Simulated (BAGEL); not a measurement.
# BH2O (SMILES B[O]): levels of theory compared

Wanted: a comparison of 3 runs (UHF/STO-3G, UHF/3-21G, UHF/6-31G*) of BH2O. 

Program for the calculation: BAGEL 1.2.2.

20 further runs of the same task are left out: 2 that didn't finish, 18 set aside as unsound or not needed.

## Step 1: Starting point

BH2O has 4 atoms, charge 0, and is taken as a doublet. SMILES: `B[O]`. The B1–H3 distance was set to 1.817 Å, away from the relaxed value. At this shape a bond of the SMILES string is far longer than usual.

Bond lengths: B1–O2 1.281 Å, B1–H4 1.211 Å. Angles: O2–B1–H4 119.9°. A long bond or contact: B1–H3 1.817 Å.

## Step 2: A single-point energy at UHF/STO-3G (density fitting with qzvpp-jkfit) (run 1)

Contents of hf.json:

```json
{ "bagel" : [

{
  "title" : "molecule",
  "basis" : "sto-3g",
  "df_basis" : "qzvpp-jkfit",
  "angstrom" : true,
  "geometry" : [
    { "atom" : "B", "xyz" : [    0.524656,    0.278404,   -0.098451 ] },
    { "atom" : "O", "xyz" : [    1.551056,   -0.052096,    0.593549 ] },
    { "atom" : "H", "xyz" : [   -1.052600,   -0.587700,    0.151600 ] },
    { "atom" : "H", "xyz" : [    0.609656,    1.167204,   -0.916951 ] }
  ]
},
{
  "title" : "uhf",
  "nopen" : 1
},
{
  "title" : "print",
  "file" : "orbitals.molden",
  "orbitals" : true
}

]}
```

The run is started by

```console
$ BAGEL_NUM_THREADS=1 BAGEL hf.json > hf.out
```

What it wrote:

```text
* using 1 threads per process

  ===============================================================
  ===============================================================

  *** Geometry ***

  { "atom" : "B", "xyz" : [      0.991456,      0.526107,     -0.186045 ] },
  { "atom" : "O", "xyz" : [      2.931071,     -0.098447,      1.121645 ] },
  { "atom" : "H", "xyz" : [     -1.989126,     -1.110592,      0.286482 ] },
  { "atom" : "H", "xyz" : [      1.152083,      2.205696,     -1.732786 ] },

  Number of auxiliary basis functions:      188

  Since a DF basis is specified, we compute 2- and 3-index integrals:
    o Being stored without compression. Storage requirement is 0.000 GB

  Number of basis functions:       12
  Number of electrons      :       15

    * METHOD: MOLECULE                             0.02

  *** Open-shell HF ***

  === Nuclear Repulsion ===
    23.8950638882

      * DIIS with orbital gradients will be used.

  === UHF iteration (sto-3g) ===
      0        -99.06768586          0.11744638           0.00
      1        -99.10841279          0.13414149           0.00
      2        -99.17711721          0.08902783           0.00
      3        -99.25587320          0.00970069           0.00
      4        -99.26880383          0.00852369           0.00
      5        -99.27891404          0.00307193           0.00
      6        -99.27946460          0.00113444           0.00
      7        -99.27956836          0.00060761           0.00
      8        -99.27958995          0.00067778           0.00
      9        -99.27962988          0.00015287           0.00
     10        -99.27963153          0.00003699           0.00
     11        -99.27963260          0.00002589           0.00
     12        -99.27963346          0.00001000           0.00
     13        -99.27963358          0.00000290           0.00
     14        -99.27963359          0.00000158           0.00
     15        -99.27963359          0.00000084           0.00
     16        -99.27963359          0.00000049           0.00
     17        -99.27963359          0.00000010           0.00
     18        -99.27963359          0.00000004           0.00
     19        -99.27963359          0.00000002           0.00
     20        -99.27963359          0.00000001           0.00
    * SCF iteration converged.

    * S^2 (UHF) is 1.0738

    * Permanent dipole moment:
           (    0.126021,    -0.060178,     0.103698) a.u.

    * METHOD: UHF                                  0.04

    * METHOD: PRINT                                0.00

  ===============================================================
```

Wall time 0.36 s (1 thread of Intel Xeon 6975P-C (Granite Rapids), shared host); peak memory 0.078 GiB.

## Step 3: A single-point energy at UHF/3-21G (density fitting with qzvpp-jkfit) (run 2)

Contents of input.json:

```json
{ "bagel" : [

{
  "title" : "molecule",
  "basis" : "3-21g",
  "df_basis" : "qzvpp-jkfit",
  "angstrom" : "true",
  "geometry" : [
    { "atom" : "B", "xyz" : [    0.524656,    0.278404,   -0.098451 ] },
    { "atom" : "O", "xyz" : [    1.551056,   -0.052096,    0.593549 ] },
    { "atom" : "H", "xyz" : [   -1.052600,   -0.587700,    0.151600 ] },
    { "atom" : "H", "xyz" : [    0.609656,    1.167204,   -0.916951 ] }
  ]
},
{ "title" : "uhf", "nopen" : 1 },
{ "title" : "print", "file" : "orbitals.molden", "orbitals" : "true" }

]}
```

The run is started by

```console
$ BAGEL_NUM_THREADS=1 BAGEL input.json > input.out
```

What it wrote:

```text
* using 1 threads per process

  ===============================================================
  ===============================================================

  *** Geometry ***

  { "atom" : "B", "xyz" : [      0.991456,      0.526107,     -0.186045 ] },
  { "atom" : "O", "xyz" : [      2.931071,     -0.098447,      1.121645 ] },
  { "atom" : "H", "xyz" : [     -1.989126,     -1.110592,      0.286482 ] },
  { "atom" : "H", "xyz" : [      1.152083,      2.205696,     -1.732786 ] },

  Number of auxiliary basis functions:      188

  Since a DF basis is specified, we compute 2- and 3-index integrals:
    o Being stored without compression. Storage requirement is 0.001 GB

  Number of basis functions:       22
  Number of electrons      :       15

    * METHOD: MOLECULE                             0.02

  *** Open-shell HF ***

  === Nuclear Repulsion ===
    23.8950638882

      * DIIS with orbital gradients will be used.

  === UHF iteration (3-21g) ===
      0        -99.81811190          0.14060648           0.00
      1        -99.80623129          0.17446389           0.00
      2        -99.84616692          0.16115724           0.00
      3       -100.05592636          0.00605314           0.00
      4       -100.06218797          0.00552019           0.00
      5       -100.06610434          0.00552870           0.00
      6       -100.06980200          0.00524297           0.00
      7       -100.07170686          0.01267069           0.00
      8       -100.07781225          0.00095207           0.00
      9       -100.07791858          0.00093199           0.00
     10       -100.07795941          0.00078963           0.00
     11       -100.07801728          0.00038454           0.00
     12       -100.07802569          0.00009705           0.00
     13       -100.07802700          0.00003364           0.00
     14       -100.07802761          0.00001773           0.00
     15       -100.07802786          0.00000685           0.00
     16       -100.07802789          0.00000205           0.00
     17       -100.07802789          0.00000132           0.00
     18       -100.07802789          0.00000070           0.00
     19       -100.07802789          0.00000021           0.00
     20       -100.07802789          0.00000014           0.00
     21       -100.07802789          0.00000009           0.00
     22       -100.07802789          0.00000004           0.00
     23       -100.07802789          0.00000002           0.00
     24       -100.07802789          0.00000001           0.00
    * SCF iteration converged.

    * S^2 (UHF) is 0.9665

    * Permanent dipole moment:
           (    0.347314,    -0.225346,     0.342669) a.u.

    * METHOD: UHF                                  0.06

    * METHOD: PRINT                                0.00

  ===============================================================
```

Wall time 0.38 s (1 thread of Intel Xeon 6975P-C (Granite Rapids), shared host); peak memory 0.078 GiB.

## Step 4: A single-point energy at UHF/6-31G(d) (density fitting with qzvpp-jkfit, spherical functions) (run 3)

Contents of input.json:

```json
{ "bagel" : [

{
  "title" : "molecule",
  "basis" : "6-31gs.json",
  "df_basis" : "qzvpp-jkfit",
  "angstrom" : true,
  "geometry" : [
    { "atom" : "B", "xyz" : [       0.524656,       0.278404,      -0.098451 ] },
    { "atom" : "O", "xyz" : [       1.551056,      -0.052096,       0.593549 ] },
    { "atom" : "H", "xyz" : [      -1.052600,      -0.587700,       0.151600 ] },
    { "atom" : "H", "xyz" : [       0.609656,       1.167204,      -0.916951 ] }
  ]
},

{ "title" : "uhf", "nopen" : 1 },

{ "title" : "print", "file" : "orbitals.molden", "orbitals" : true }

]}
```

The basis set 6-31G* is read from a file made from the Basis Set Exchange's data (not shown).

The run is started by

```console
$ BAGEL_NUM_THREADS=1 BAGEL input.json > input.out
```

What it wrote:

```text
* using 1 threads per process

  ===============================================================
  ===============================================================

  *** Geometry ***

  { "atom" : "B", "xyz" : [      0.991456,      0.526107,     -0.186045 ] },
  { "atom" : "O", "xyz" : [      2.931071,     -0.098447,      1.121645 ] },
  { "atom" : "H", "xyz" : [     -1.989126,     -1.110592,      0.286482 ] },
  { "atom" : "H", "xyz" : [      1.152083,      2.205696,     -1.732786 ] },

  Number of auxiliary basis functions:      188

  Since a DF basis is specified, we compute 2- and 3-index integrals:
    o Being stored without compression. Storage requirement is 0.002 GB

  Number of basis functions:       32
  Number of electrons      :       15

    * METHOD: MOLECULE                             0.03

  *** Open-shell HF ***

  === Nuclear Repulsion ===
    23.8950638882

      * DIIS with orbital gradients will be used.

  === UHF iteration (6-31gs.json) ===
      0       -100.31105844          0.11215252           0.00
      1       -100.27484903          0.13905699           0.00
      2       -100.32495502          0.12369309           0.00
      3       -100.60700593          0.00482424           0.00
      4       -100.61417493          0.00373928           0.00
      5       -100.61855821          0.00397720           0.00
      6       -100.61855941          0.00397721           0.00
      7       -100.62469918          0.00363053           0.00
      8       -100.63014755          0.00602359           0.00
      9       -100.63221891          0.00130081           0.00
     10       -100.63232216          0.00030449           0.00
     11       -100.63232548          0.00042257           0.00
     12       -100.63234822          0.00022920           0.00
     13       -100.63235471          0.00005718           0.00
     14       -100.63235544          0.00000924           0.00
     15       -100.63235549          0.00000477           0.00
     16       -100.63235553          0.00000239           0.00
     17       -100.63235554          0.00000109           0.00
     18       -100.63235555          0.00000018           0.00
     19       -100.63235555          0.00000011           0.00
     20       -100.63235555          0.00000007           0.00
     21       -100.63235555          0.00000003           0.00
     22       -100.63235555          0.00000001           0.00
     23       -100.63235555          0.00000001           0.00
    * SCF iteration converged.

    * S^2 (UHF) is 0.9555

    * Permanent dipole moment:
           (    0.270147,    -0.242229,     0.330535) a.u.

    * METHOD: UHF                                  0.11

    * METHOD: PRINT                                0.00

  ===============================================================
```

It took 0.48 s on 1 thread of Intel Xeon 6975P-C (Granite Rapids), shared host; peak memory 0.078 GiB.

## Step 5: Overview of the runs

```csv
run,level,energy (Eh),dipole moment (D),⟨S²⟩,wall time
1,UHF/STO-3G (density fitting with qzvpp-jkfit),-99.279634,0.44,1.074,0.36 s
2,UHF/3-21G (density fitting with qzvpp-jkfit),-100.078028,1.37,0.967,0.38 s
3,"UHF/6-31G* (density fitting with qzvpp-jkfit, spherical functions)",-100.632356,1.25,0.956,0.48 s
```

## Step 6: Outcome

```
            quantity          value
 run 3: total energy  -100.63236 Eh
run 3: dipole moment         1.25 D
         run 3: ⟨S²⟩          0.956
```

**Reading.** The dipole moment (its size) runs from 0.44 D (UHF/STO-3G) to 1.37 D (UHF/3-21G). In run 1 the basis is minimal, so the values are rough. Spin contamination of the reference: run 1 ⟨S²⟩ = 1.07, run 2 ⟨S²⟩ = 0.97, run 3 ⟨S²⟩ = 0.96. All runs together took 1.2 s, the longest 0.48 s.
